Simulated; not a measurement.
The first iterations of a band of BFH$_{2}$N (5 atoms, charge 0, multiplicity 2).

Method: UKS PBE0-D4/def2-SVP.

```yaml
movable_images: 7
climbing_image: yes
spring: 5.0 eV/Å²
optimiser: quadratic models (default)
start_path: through a guess of the saddle point
force_threshold: 0.05 eV/Å
iteration_limit: 60
end_points: relaxed
```

Initial state:

```xyz
5
Properties=species:S:1:pos:R:3
N -0.856 0.393 -0.244
B 0.446 -0.001 0.074
F 1.417 -0.042 -0.831
H -1.720 -0.141 -0.241
H 0.713 -0.209 1.243
```

Final state:

```xyz
5
Properties=species:S:1:pos:R:3
N -0.469 -0.011 0.243
B 0.375 0.065 -0.855
F 1.694 0.028 -0.743
H -1.476 0.017 0.160
H -0.124 -0.100 1.195
```

| iteration | highest image above the first end (eV) | largest band force component (eV/Å) |
| --- | --- | --- |
| 1 | 3.654 | 7.961 |
| 2 | 2.870 | 2.103 |
| 3 | 2.633 | 2.354 |
| 4 | 2.266 | 2.814 |
| 5 | 1.825 | 2.847 |
| 6 | 1.537 | 2.441 |
| 7 | 1.551 | 3.948 |
| 8 | 1.587 | 1.735 |
| 9 | 1.534 | 1.276 |

Question: Does the band converge within its limit, and where does its top end?

Answer: It converged. It ended after 28 iterations with the highest image 1.453 eV above the first end. The profile has 3 maxima (images 2, 5, 7) with wells between them (images 3, 6): this band takes more than one step, which may be the mechanism or a detour left from its start path. Neighbouring images differ by up to 1.8 eV, so the band resolves the path poorly. A vibrational analysis at the climbing image gives one clearly imaginary mode, 1596i cm⁻¹: a first-order saddle point.

The run took 5.3 min on 1 thread of Arm Neoverse V1, with other jobs on the host, peak memory 0.12 GiB.
